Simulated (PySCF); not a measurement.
The PySCF input:
```python
from pyscf import gto, scf, dft

mol = gto.Mole()
mol.atom = '''
    S    -1.458793    0.087197    0.139066
    C    -0.017193   -0.124188   -0.584844
    S     1.465240   -0.040627    0.080250
'''
mol.basis = '6-31g'
mol.charge = 0
mol.spin = 2
mol.verbose = 4
mol.build()

mf = dft.ROKS(mol)
mf.xc = 'm062x'
mf.kernel()
```

### Question
What does this run give for the total energy, dipole moment, nuclear repulsion energy?

### Answer

```
Item                            Result
------------------------  ------------
total energy              -834.2111 Eh
dipole moment                   0.59 D
nuclear repulsion energy   108.7258 Eh
```

These values belong to the state on which the SCF converged, which isn't shown to be the lowest.
